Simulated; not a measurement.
We consider 1T (CdI2-type) VS2, described by r²SCAN (plane waves, PAW).

Numerical settings: plane-wave cutoff 560 eV, 18×18×10 k mesh (along the axes of the cell as run), Fermi–Dirac smearing 0.05 eV, spin-polarised start, scalar-relativistic PAW data made under PBE.

Shape and atoms are relaxed at each volume.

Pressure at four volumes; x = ln(V/18.472 Å³). One pressure is withheld.

```csv
V (Å³/atom),x,P (GPa)
17.733,-0.0408,1.069
18.472,0.0000,-0.005
18.841,0.0198,-0.319
19.211,0.0392,?
```

Pass a parabola P(x) through the three rows shown, estimate the bulk modulus and its pressure derivative near zero pressure, and predict the withheld pressure.

Slopes between the rows: (-0.005 − (1.069))/(0.0000 − (-0.0408)) = -26.32 and (-0.319 − (-0.005))/(0.0198 − (0.0000)) = -15.86 GPa. Their difference over the span 0.0606 is c = 10.46/0.0606 = 172.6 GPa, so P(x) = 1.069 + (-26.32)(x − (-0.0408)) + 172.6 (x − (-0.0408))(x − (0.0000)). At the middle row B = −dP/dx = −[-26.32 + 172.6 × 0.0408] = 19.3 GPa, and B′ = dB/dP = 2c/B = 17.9. At x = 0.0392 the parabola gives -0.495 GPa; the run gives -0.544 GPa. The Birch–Murnaghan fit to the energies at all volumes has B0 = 19.3 GPa and B′ = 15.6.

Note: the magnetic order was assumed, not searched for or taken from measurement; the cell comes from a level without a dispersion term, which matters for the spacing of layers, chains or molecules; the relaxation could not lower the start's symmetry, so the cell can be a saddle point above a distorted one; the bulk modulus comes from volumes at which shape and atoms were relaxed; the cell has widely spaced layers and the level no dispersion term, so their spacing and the moduli can rest on weak binding.
